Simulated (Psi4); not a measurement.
**doublet C5H10O+ at 3 levels**

Aim: a comparison of 3 runs (UHF/6-31G*, UPBE/6-31G*, UMP2/6-31G*) of doublet C5H10O+. The job is set up through a Python script.

Program for the calculation: Psi4 1.11.

1 further run of the same task is left out (it didn't finish). Runs told in other sessions of the task aren't counted.

### Step 1. The molecule

C5H10O+: 16 atoms, total charge +1, spin state doublet. As SMILES of the parent species, `C=COCCC`. The coordinates come from a PBE0-D4/def2-TZVP relaxation. This is one conformer, not always the lowest. That shape belongs to the parent species and isn't relaxed for this state.

Bond lengths: C1–C2 1.330 Å, C2–O3 1.343 Å, O3–C4 1.413 Å, C4–C5 1.509 Å, C5–C6 1.519 Å, C1–H7 1.081 Å, C1–H8 1.081 Å, C2–H9 1.085 Å, C4–H10 1.099 Å, C4–H11 1.099 Å, C5–H12 1.094 Å, C5–H13 1.094 Å, C6–H14 1.091 Å, C6–H15 1.093 Å, C6–H16 1.093 Å. Some angles: C1–C2–O3 128.2°, C2–O3–C4 116.8°, O3–C4–C5 108.6°, C4–C5–C6 111.7°, C1–C2–H9 121.6°, O3–C2–H9 110.2°, C2–C1–H7 123.6°, C2–C1–H8 118.6°, O3–C4–H10 109.5°, O3–C4–H11 109.5°.

### Step 2. Energy and gradient at UHF/6-31G(d) (spherical functions) (run 1)

The input, c5h10o.py:

```python
import psi4

psi4.set_memory(2200000000)
psi4.set_num_threads(1)
psi4.set_output_file('psi4.out', False)

geom = psi4.geometry("""
1 2
C      2.607440     0.443220    -0.932720
C      2.233530     0.641250     0.328410
O      1.018740     0.460030     0.871920
C     -0.003670     0.001560     0.010690
C     -1.278310    -0.136300     0.806350
C     -2.428070    -0.627230    -0.055950
H      1.938260     0.094290    -1.706890
H      3.634690     0.639780    -1.205610
H      2.931980     0.992480     1.080840
H     -0.133890     0.713720    -0.815590
H      0.290130    -0.962410    -0.426710
H     -1.102350    -0.827210     1.636120
H     -1.522360     0.833060     1.250910
H     -3.344470    -0.723380     0.528850
H     -2.209670    -1.606100    -0.491640
H     -2.631980     0.063270    -0.878960
symmetry c1
no_reorient
no_com
""")

psi4.set_options({
    'basis': '6-31G*',
    'reference': 'uhf',
    'puream': True,
    'e_convergence': 1e-09,
    'd_convergence': 1e-08,
    'scf_type': 'pk',
    'maxiter': 100,
})

result, w = psi4.gradient('scf', molecule=geom, return_wfn=True)
psi4.oeprop(w, 'LOWDIN_CHARGES', 'MULLIKEN_CHARGES', 'MAYER_INDICES')
print('gradient / Eh bohr^-1')
print(result.np.round(6))
print(f'energy = {w.energy():.10f} Eh')
```

The run is started by

```sh
python c5h10o.py
```

psi4.out:

```text
[...]
  Running in c1 symmetry.
[...]
  Nuclear repulsion =  237.624055361301572
[...]
  Multiplicity = 2
[...]
  Nalpha       = 24
  Nbeta        = 23
[...]
    Number of basis functions: 104
[...]
   @UHF iter   1:  -269.56992479003941   -5.75367e-01   3.99585e-03 DIIS/ADIIS
[...]
   @UHF iter  19:  -269.70475441458080   -4.26326e-12   4.74052e-09 DIIS
[...]
   @S^2 Observed:                7.927921478E-01
[...]
  @UHF Final Energy:  -269.70475441458080
   => Energetics <=
    Nuclear Repulsion Energy =            237.6240553613015720
    One-Electron Energy =                -825.9822495407079259
    Two-Electron Energy =                 318.6534397648255776
    Total Energy =                       -269.7047544145808047
  UHF NO Occupations:
  HONO-2 :   22  A 1.9985032
  HONO-1 :   23  A 1.9813126
  HONO-0 :   24  A 1.0000000
  LUNO+0 :   25  A 0.0186874
  LUNO+1 :   26  A 0.0014968
[...]
 Multipole Moments:
 ------------------------------------------------------------------------------------
     Multipole            Electronic (a.u.)      Nuclear  (a.u.)        Total (a.u.)
 ------------------------------------------------------------------------------------
 L = 1.  Multiply by 2.5417464519 to convert [e a0] to [Debye]
 Dipole X            :        -21.1567838           24.1616225            3.0048387
 Dipole Y            :         -8.5161020            9.1325550            0.6164531
 Dipole Z            :        -13.6346006           13.0152241           -0.6193764
 Magnitude           :                                                    3.1293285
[...]
  -Total Gradient:
     Atom            X                  Y                   Z
    ------   -----------------  -----------------  -----------------
       1       -0.017586323877     0.014246759768     0.080580841692
       2        0.077819367326    -0.010868946752    -0.131724005184
       3       -0.099115808685    -0.014880800188     0.043936252802
       4        0.033158114355     0.015518235959     0.030723286229
       5        0.001913761339    -0.003580422148    -0.017492212998
       6        0.007155127599     0.004007569193     0.009473563950
       7       -0.005384759369    -0.002319479213    -0.004123176155
       8        0.005150534837     0.000956002443    -0.001495928169
       9        0.004790927736     0.002634831954     0.006148126321
      10       -0.002843137295     0.003822925225    -0.011058224693
      11        0.000372465401    -0.008896518921    -0.008108800887
      12        0.000872884086    -0.003624242087     0.004837451078
[...]
  Mulliken Charges: (a.u.)
   Center  Symbol    Alpha    Beta     Spin     Total
       1     C     3.58346  2.74765  0.83582 -0.33111
       2     C     2.81302  2.85883 -0.04581  0.32815
       3     O     4.39985  4.06791  0.33194 -0.46775
       4     C     3.02012  3.06167 -0.04155 -0.08178
       5     C     3.18036  3.17718  0.00318 -0.35754
       6     C     3.26084  3.26179 -0.00095 -0.52263
       7     H     0.31591  0.37184 -0.05594  0.31225
       8     H     0.31037  0.36922 -0.05884  0.32041
       9     H     0.33473  0.33508 -0.00035  0.33019
      10     H     0.39653  0.37961  0.01692  0.22386
      11     H     0.39653  0.37961  0.01693  0.22386
[...]
```

On the terminal:

```text
gradient / Eh bohr^-1
[[-0.017586  0.014247  0.080581]
 [ 0.077819 -0.010869 -0.131724]
 [-0.099116 -0.014881  0.043936]
 [ 0.033158  0.015518  0.030723]
 [ 0.001914 -0.00358  -0.017492]
 [ 0.007155  0.004008  0.009474]
 [-0.005385 -0.002319 -0.004123]
 [ 0.005151  0.000956 -0.001496]
 [ 0.004791  0.002635  0.006148]
 [-0.002843  0.003823 -0.011058]
 [ 0.000372 -0.008897 -0.008109]
 [ 0.000873 -0.003624  0.004837]
 [-0.001375  0.005268  0.002776]
 [-0.006433 -0.001057  0.002459]
 [ 0.001711 -0.004403 -0.002586]
 [-0.000206  0.003177 -0.004346]]
energy = -269.7047544146 Eh
```

Run time: 16 s. Hardware: 1 thread of Intel Xeon Platinum 8259CL at 2.50GHz (Skylake/Cascade Lake), shared host; peak memory 0.44 GiB.

### Step 3. A single-point energy at UPBE/6-31G(d) (spherical functions) (run 2)

The input, c5h10o.xyz:

```xyz
16
C5H10O
C      2.607440     0.443220    -0.932720
C      2.233530     0.641250     0.328410
O      1.018740     0.460030     0.871920
C     -0.003670     0.001560     0.010690
C     -1.278310    -0.136300     0.806350
C     -2.428070    -0.627230    -0.055950
H      1.938260     0.094290    -1.706890
H      3.634690     0.639780    -1.205610
H      2.931980     0.992480     1.080840
H     -0.133890     0.713720    -0.815590
H      0.290130    -0.962410    -0.426710
H     -1.102350    -0.827210     1.636120
H     -1.522360     0.833060     1.250910
H     -3.344470    -0.723380     0.528850
H     -2.209670    -1.606100    -0.491640
H     -2.631980     0.063270    -0.878960
```

The input, c5h10o.py:

```python
import psi4

psi4.set_memory('2200 MB')
psi4.set_num_threads(1)
psi4.set_output_file('c5h10o.out', False)

with open('c5h10o.xyz') as f:
    atoms = ''.join(f.readlines()[2:])
mol = psi4.geometry('1 2\n' + atoms + 'symmetry c1')

psi4.set_options({
    'basis': '6-31G*',
    'reference': 'uks',
    'puream': True,
    'e_convergence': 1e-09,
    'd_convergence': 1e-08,
    'scf_type': 'pk',
    'dft_radial_points': 99,
    'dft_spherical_points': 590,
    'maxiter': 100,
})

e, wfn = psi4.energy('PBE', return_wfn=True)
psi4.oeprop(wfn, 'MAYER_INDICES', 'WIBERG_LOWDIN_INDICES', 'DIPOLE', title='PBE')
print(f'total energy {e:.8f} hartree = {e * 27.211386:.5f} eV')
```

The run is started by

```sh
python c5h10o.py
```

c5h10o.out:

```text
[...]
  Running in c1 symmetry.
[...]
  Nuclear repulsion =  237.624055361301544
[...]
  Multiplicity = 2
[...]
  Nalpha       = 24
  Nbeta        = 23
[...]
    Number of basis functions: 104
[...]
   @UKS iter   1:  -270.64371520160387    9.99299e-02   8.49500e-03 ADIIS/DIIS
[...]
   @UKS iter  17:  -271.06332495349761   -7.95808e-13   3.73089e-09 DIIS
[...]
   @S^2 Observed:                7.551906944E-01
[...]
    Orbital Energies [Eh]
    ---------------------
    Alpha Occupied:
       1A    -19.098601     2A    -10.211893     3A    -10.164983
       4A    -10.143008     5A    -10.047514     6A    -10.015925
       7A     -1.259125     8A     -0.966528     9A     -0.906285
      10A     -0.824678    11A     -0.741820    12A     -0.722071
      13A     -0.691847    14A     -0.669963    15A     -0.668180
      16A     -0.592859    17A     -0.571305    18A     -0.567859
      19A     -0.520465    20A     -0.511359    21A     -0.482370
      22A     -0.478265    23A     -0.453611    24A     -0.442055
    Alpha Virtual:
      25A     -0.266693    26A     -0.137297    27A     -0.111186
[...]
  @UKS Final Energy:  -271.06332495349761
   => Energetics <=
    Nuclear Repulsion Energy =            237.6240553613015436
    One-Electron Energy =                -826.7358959373398193
    Two-Electron Energy =                 356.8521917537515264
    DFT Exchange-Correlation Energy =     -38.8036761312108425
    Empirical Dispersion Energy =           0.0000000000000000
    VV10 Nonlocal Energy =                  0.0000000000000000
    Total Energy =                       -271.0633249534976130
  UHF NO Occupations:
  HONO-2 :   22  A 1.9996167
  HONO-1 :   23  A 1.9980926
[...]
 Multipole Moments:
 ------------------------------------------------------------------------------------
     Multipole            Electronic (a.u.)      Nuclear  (a.u.)        Total (a.u.)
 ------------------------------------------------------------------------------------
 L = 1.  Multiply by 2.5417464519 to convert [e a0] to [Debye]
 Dipole X            :          6.9179205           -5.0287638            1.8891567
 Dipole Y            :          2.1547918           -1.8689666            0.2858251
 Dipole Z            :          1.7440899           -2.5719511           -0.8278612
 Magnitude           :                                                    2.0822975
[...]
```

Standard output:

```text
total energy -271.06332495 hartree = -7376.00877 eV
```

It took 99 s on 1 thread of Intel Xeon Platinum 8259CL at 2.50GHz (Skylake/Cascade Lake), shared host; peak memory 1.2 GiB.

### Step 4. A single-point energy at UMP2/6-31G(d) (spherical functions) (run 3)

c5h10o.xyz is that of step 3.

The input, c5h10o.py:

```python
import psi4

psi4.set_memory('2200 MB')
psi4.set_num_threads(1)
psi4.core.set_output_file('output.dat', False)

with open('c5h10o.xyz') as f:
    atoms = ''.join(f.readlines()[2:])
molecule = psi4.geometry('1 2\n' + atoms + 'symmetry c1\nno_reorient\nno_com')

psi4.set_options({
    'reference': 'uhf',
    'puream': True,
    'e_convergence': 1e-09,
    'd_convergence': 1e-08,
    'scf_type': 'pk',
    'num_frozen_docc': 6,
    'mp2_type': 'conv',
    'maxiter': 100,
})

e_tot, wfn = psi4.energy('mp2/6-31G*', molecule=molecule, return_wfn=True)
print(f'total energy {e_tot:.8f} hartree = {e_tot * 27.211386:.5f} eV')
```

The run is started by

```sh
python c5h10o.py
```

output.dat:

```text
[...]
  Running in c1 symmetry.
[...]
  Nuclear repulsion =  237.624055361301572
[...]
  Multiplicity = 2
[...]
  Nalpha       = 24
  Nbeta        = 23
[...]
    Number of basis functions: 104
[...]
   @UHF iter   1:  -269.56992479003941   -5.75367e-01   3.99585e-03 DIIS/ADIIS
[...]
   @UHF iter  19:  -269.70475441458080   -4.26326e-12   4.74052e-09 DIIS
[...]
   @S^2 Observed:                7.927921478E-01
[...]
    Orbital Energies [Eh]
    ---------------------
    Alpha Occupied:
       1A    -20.896373     2A    -11.589020     3A    -11.518007
       4A    -11.475637     5A    -11.373431     6A    -11.343768
       7A     -1.706993     8A     -1.343774     9A     -1.241685
      10A     -1.133786    11A     -1.027024    12A     -0.994746
      13A     -0.945587    14A     -0.926107    15A     -0.919327
      16A     -0.821866    17A     -0.789639    18A     -0.782838
      19A     -0.721406    20A     -0.701741    21A     -0.673645
      22A     -0.660696    23A     -0.637013    24A     -0.623166
    Alpha Virtual:
      25A     -0.081271    26A      0.045215    27A      0.054238
[...]
  @UHF Final Energy:  -269.70475441458080
   => Energetics <=
    Nuclear Repulsion Energy =            237.6240553613015720
    One-Electron Energy =                -825.9822495407079259
    Two-Electron Energy =                 318.6534397648255776
    Total Energy =                       -269.7047544145808047
  UHF NO Occupations:
  HONO-2 :   22  A 1.9985032
  HONO-1 :   23  A 1.9813126
  HONO-0 :   24  A 1.0000000
  LUNO+0 :   25  A 0.0186874
  LUNO+1 :   26  A 0.0014968
[...]
 Multipole Moments:
 ------------------------------------------------------------------------------------
     Multipole            Electronic (a.u.)      Nuclear  (a.u.)        Total (a.u.)
 ------------------------------------------------------------------------------------
 L = 1.  Multiply by 2.5417464519 to convert [e a0] to [Debye]
 Dipole X            :        -21.1567838           24.1616225            3.0048387
 Dipole Y            :         -8.5161020            9.1325550            0.6164531
 Dipole Z            :        -13.6346006           13.0152241           -0.6193764
 Magnitude           :                                                    3.1293285
[...]
	SCS-MP2 Total Energy (a.u.)        :  -270.47585106955029
	SOS-MP2 Total Energy (a.u.)        :  -270.41143536827781
	SCSN-MP2 Total Energy (a.u.)       :  -270.04486931729957
[...]
	SOS-PI-MP2 Total Energy (a.u.)     :  -270.52921552722728
[...]
	MP2 Total Energy (a.u.)            :  -270.48690231314578
[...]
```

The script printed:

```text
total energy -270.48690231 hartree = -7360.32351 eV
```

It took 17 s on 1 thread of Intel Xeon Platinum 8259CL at 2.50GHz (Skylake/Cascade Lake), shared host; peak memory 0.72 GiB.

### Step 5. The series

| run | level | task | properties | energy (Eh) | HOMO energy (eV) | LUMO energy (eV) | ⟨S²⟩ | wall time |
| --- | --- | --- | --- | --- | --- | --- | --- | --- |
| 1 | UHF/6-31G* (spherical functions) | gradient | (lowdin, mulliken, mayer) | -269.704754 | -16.93 | -6.37 | 0.793 | 16 s |
| 2 | UPBE/6-31G* (spherical functions) | energy | (mayer, wiberg, dipole) | -271.063325 | -12.01 | -11.91 | 0.755 | 99 s |
| 3 | UMP2/6-31G* (spherical functions) | energy | – | -270.486902 | -16.93 | -6.37 | 0.793 | 17 s |

### Step 6. Outcome

| quantity | value |
| --- | --- |
| run 3: total energy | -270.48690 Eh |
| run 3: HOMO energy (Hartree–Fock orbitals) (highest over α and β) | -16.93 eV |
| run 3: LUMO energy (Hartree–Fock orbitals) (lowest over α and β) | -6.37 eV |
| run 3: correlation energy (6 core orbitals frozen) | -782.1 mEh |
| run 3: ⟨S²⟩ of the reference determinant | 0.793 |

All runs together took 2.2 min, the longest 99 s.
